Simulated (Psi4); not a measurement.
# C6H12 (3-methyl-1-pentene): M06-2X/6-31G(d) (spherical functions)

Aim: the vertical singlet–triplet gap of C6H12 (3-methyl-1-pentene) at M06-2X/6-31G* (spherical functions), from 2 runs. 

The results are computed with Psi4 1.11.

## 1. The molecule

C6H12: 18 atoms, total charge 0, spin state singlet. As SMILES, `C=CC(C)CC`. The coordinates come from a PBE0-D4/def2-TZVP relaxation. This is one conformer, not always the lowest.

Some bond lengths: C1–C2 1.325 Å, C2–C3 1.495 Å, C3–C4 1.526 Å, C3–C5 1.531 Å, C5–C6 1.518 Å, C1–H7 1.086 Å, C1–H8 1.084 Å, C2–H9 1.091 Å, C3–H10 1.098 Å, C4–H11 1.092 Å, C4–H12 1.094 Å, C4–H13 1.093 Å, C5–H14 1.096 Å, C5–H15 1.097 Å, C6–H16 1.094 Å, C6–H17 1.092 Å. Some angles: C1–C2–C3 125.7°, C2–C3–C4 110.3°, C2–C3–C5 111.2°, C4–C3–C5 110.6°, C3–C5–C6 113.9°, C1–C2–H9 119.0°, C3–C2–H9 115.3°, C2–C1–H7 121.3°, C2–C1–H8 121.7°, C2–C3–H10 108.0°.

## 2. The energy at M06-2X/6-31G(d) (spherical functions)

Contents of c6h12.xyz:

```xyz
18
C6H12
C     -1.315800     1.817470    -0.694280
C     -0.840960     0.980370     0.216650
C     -0.391010    -0.422800    -0.038270
C     -1.240690    -1.404020     0.763640
C      1.092980    -0.596620     0.296430
C      2.020100     0.230750    -0.575050
H     -1.407880     1.524930    -1.736020
H     -1.631100     2.821870    -0.435860
H     -0.763320     1.313470     1.252510
H     -0.526320    -0.633760    -1.106880
H     -2.298220    -1.313410     0.507490
H     -1.139200    -1.216750     1.837070
H     -0.927980    -2.434320     0.574710
H      1.345170    -1.658490     0.200800
H      1.246470    -0.342550     1.352600
H      1.905100    -0.034220    -1.630080
H      3.066080     0.070280    -0.304280
H      1.806590     1.297830    -0.481200
```

Contents of run.py:

```python
import psi4

psi4.set_memory(2200000000)
psi4.set_num_threads(1)
psi4.set_output_file('output.dat', False)

with open('c6h12.xyz') as f:
    atoms = ''.join(f.readlines()[2:])
molecule = psi4.geometry('0 1\n' + atoms + 'symmetry c1')

psi4.set_options({
    'basis': '6-31G*',
    'reference': 'rks',
    'puream': True,
    'e_convergence': 1e-09,
    'd_convergence': 1e-08,
    'scf_type': 'pk',
    'dft_radial_points': 99,
    'dft_spherical_points': 590,
})

e, wfn = psi4.energy("m06-2x", molecule=molecule, return_wfn=True)
psi4.oeprop(wfn, "MAYER_INDICES", "QUADRUPOLE", "WIBERG_LOWDIN_INDICES")
print('E =', round(e, 9))
```

On the command line:

```sh
python run.py
```

output.dat:

```text
[...]
  Running in c1 symmetry.
[...]
  Nuclear repulsion =  240.732335632275181
[...]
  Multiplicity = 1
[...]
  Nalpha       = 24
  Nbeta        = 24
[...]
    Number of basis functions: 108
[...]
   @RKS iter   1:  -235.39538812335545   -4.69916e-01   6.94735e-03 DIIS/ADIIS
[...]
   @RKS iter  11:  -235.71223031526483   -1.13687e-11   8.22121e-09 DIIS
[...]
    Orbital Energies [Eh]
    ---------------------
    Doubly Occupied:
       1A    -10.539682     2A    -10.536934     3A    -10.530776
       4A    -10.526867     5A    -10.524000     6A    -10.518946
       7A     -0.919890     8A     -0.842392     9A     -0.811275
      10A     -0.716565    11A     -0.672199    12A     -0.625654
      13A     -0.529744    14A     -0.520811    15A     -0.495786
      16A     -0.480116    17A     -0.474570    18A     -0.438583
      19A     -0.427384    20A     -0.403151    21A     -0.390197
      22A     -0.379150    23A     -0.373312    24A     -0.307261
[...]
  @RKS Final Energy:  -235.71223031526483
   => Energetics <=
    Nuclear Repulsion Energy =            240.7323356322751806
    One-Electron Energy =                -792.2666217859001563
    Two-Electron Energy =                 333.6607973278644295
    DFT Exchange-Correlation Energy =     -17.8387414895042653
    Empirical Dispersion Energy =           0.0000000000000000
    VV10 Nonlocal Energy =                  0.0000000000000000
    Total Energy =                       -235.7122303152648044
[...]
 Multipole Moments:
 ------------------------------------------------------------------------------------
     Multipole            Electronic (a.u.)      Nuclear  (a.u.)        Total (a.u.)
 ------------------------------------------------------------------------------------
 L = 1.  Multiply by 2.5417464519 to convert [e a0] to [Debye]
 Dipole X            :         -1.5977048            1.6262853            0.0285804
 Dipole Y            :          1.3752130           -1.4571433           -0.0819303
 Dipole Z            :         -0.0347693            0.0743413            0.0395720
 Magnitude           :                                                    0.0953696
 L = 2.  Multiply by 1.3450342976 to convert [e a0^2] to [Debye ang]
 Quadrupole XX       :       -347.7856347          317.1640867          -30.6215480
 Quadrupole XY       :         34.0660137          -34.5907613           -0.5247476
[...]
```

The script printed:

```text
E = -235.712230315
```


## 3. The triplet, same level

Contents of job.json:

```json
{
 "schema_name": "qcschema_input",
 "schema_version": 1,
 "molecule": {
  "schema_name": "qcschema_molecule",
  "schema_version": 2,
  "symbols": ["C", "C", "C", "C", "C", "C", "H", "H", "H", "H", "H", "H", "H", "H", "H", "H", "H", "H"],
  "geometry": [-2.48650163, 3.43452054, -1.31199905, -1.58918408, 1.8526308, 0.40940916, -0.73890181, -0.79897621, -0.07231982, -2.34456431, -2.65321327, 1.44307046, 2.06543286, -1.1274484, 0.56017152, 3.81743574, 0.4360543, -1.08668701, -2.66050762, 2.88170006, -3.28060235, -3.08233228, 5.33256146, -0.82365603, -1.44246575, 2.48209857, 2.36690087, -0.99460065, -1.19763283, -2.09170005, -4.34300637, -2.48198519, 0.95901711, -2.152776, -2.29932426, 3.47155917, -1.75362805, -4.6001981, 1.0860445, 2.54200289, -3.13409188, 0.37945701, 2.35548692, -0.64732568, 2.55604356, 3.60011724, -0.06466643, -3.08040476, 5.79405148, 0.13280995, -0.57500587, 3.41396032, 2.45254326, -0.90933621],
  "molecular_charge": 0,
  "molecular_multiplicity": 3,
  "fix_symmetry": "c1"
 },
 "driver": "energy",
 "model": {
  "method": "m06-2x",
  "basis": "6-31G*"
 },
 "keywords": {
  "reference": "uks",
  "puream": true,
  "e_convergence": 1e-09,
  "d_convergence": 1e-08,
  "scf_type": "pk",
  "dft_radial_points": 99,
  "dft_spherical_points": 590,
  "maxiter": 100
 }
}
```

On the command line:

```sh
psi4 --qcschema job.json -n 1 --memory 2200MB
```

stdout:

```text
[...]
  Running in c1 symmetry.
[...]
  Nuclear repulsion =  240.732335785004068
[...]
  Multiplicity = 3
[...]
  Nalpha       = 25
  Nbeta        = 23
[...]
    Number of basis functions: 108
[...]
   @UKS iter   1:  -235.21960309825201   -2.94130e-01   6.84497e-03 DIIS/ADIIS
[...]
   @UKS iter  14:  -235.54012661600572   -1.63425e-11   8.61537e-09 DIIS
[...]
   @S^2 Observed:                2.008637048E+00
[...]
    Orbital Energies [Eh]
    ---------------------
    Alpha Occupied:
       1A    -10.538544     2A    -10.531704     3A    -10.528986
       4A    -10.527454     5A    -10.522277     6A    -10.520461
       7A     -0.930189     8A     -0.863336     9A     -0.816094
      10A     -0.718716    11A     -0.678814    12A     -0.632687
      13A     -0.536938    14A     -0.531882    15A     -0.502690
      16A     -0.481748    17A     -0.477227    18A     -0.445158
      19A     -0.429494    20A     -0.404878    21A     -0.399898
      22A     -0.381997    23A     -0.375994    24A     -0.361771
      25A     -0.134391
    Alpha Virtual:
[...]
  @UKS Final Energy:  -235.54012661600572
   => Energetics <=
    Nuclear Repulsion Energy =            240.7323357850040679
    One-Electron Energy =                -792.0250020229536858
    Two-Electron Energy =                 333.5987469282545135
    DFT Exchange-Correlation Energy =     -17.8462073063106779
    Empirical Dispersion Energy =           0.0000000000000000
    VV10 Nonlocal Energy =                  0.0000000000000000
    Total Energy =                       -235.5401266160057219
  UHF NO Occupations:
  HONO-2 :   23  A 1.9985008
  HONO-1 :   24  A 1.0000000
[...]
 Multipole Moments:
 ------------------------------------------------------------------------------------
     Multipole            Electronic (a.u.)      Nuclear  (a.u.)        Total (a.u.)
 ------------------------------------------------------------------------------------
 L = 1.  Multiply by 2.5417464519 to convert [e a0] to [Debye]
 Dipole X            :         -1.6123117            1.6262853            0.0139736
 Dipole Y            :          1.4383846           -1.4571433           -0.0187587
 Dipole Z            :         -0.0600767            0.0743413            0.0142646
 Magnitude           :                                                    0.0273976
[...]
```

The result, in JSON:

```text
{
 "driver": "energy",
 "model": {
  "method": "m06-2x",
  "basis": "6-31G*"
 },
 "success": true,
 "return_result": -235.54012661600572,
 "properties": {
  "calcinfo_nbasis": 108,
  "calcinfo_nmo": 108,
  "calcinfo_nalpha": 25,
  "calcinfo_nbeta": 23,
  "calcinfo_natom": 18,
  "nuclear_repulsion_energy": 240.73233578500407,
  "return_energy": -235.54012661600572,
  "scf_one_electron_energy": -792.0250020229537,
  "scf_two_electron_energy": 333.5987469282545,
  "scf_xc_energy": -17.846207306310678,
  "scf_dipole_moment": [0.013973627801281419, -0.018758653354298938, 0.014264604903985734],
  "scf_total_energy": -235.54012661600572,
  "scf_iterations": 14
 }
}
```


## 4. What came out

At M06-2X/6-31G* (spherical functions):

```
                                        quantity          value
                           singlet: total energy  -235.71223 Eh
                          singlet: dipole moment         0.24 D
                            singlet: HOMO energy       -8.36 eV
                            singlet: LUMO energy        1.86 eV
                          singlet: HOMO–LUMO gap       10.22 eV
                           triplet: total energy  -235.54013 Eh
                          triplet: dipole moment         0.07 D
     triplet: HOMO energy (highest over α and β)       -3.66 eV
      triplet: LUMO energy (lowest over α and β)       -2.28 eV
                                   triplet: ⟨S²⟩          2.009
vertical energy of the triplet above the singlet       4.683 eV
```

What this shows: At this shape the triplet lies 4.68 eV (108 kcal/mol) above the singlet.

Time and hardware: of two timed runs behind this (inputs of 18 atoms), the shorter took 59 s of wall time and the longer 1.7 min, on one thread of Intel Xeon 6975P-C (Granite Rapids). The hosts were shared with other jobs.
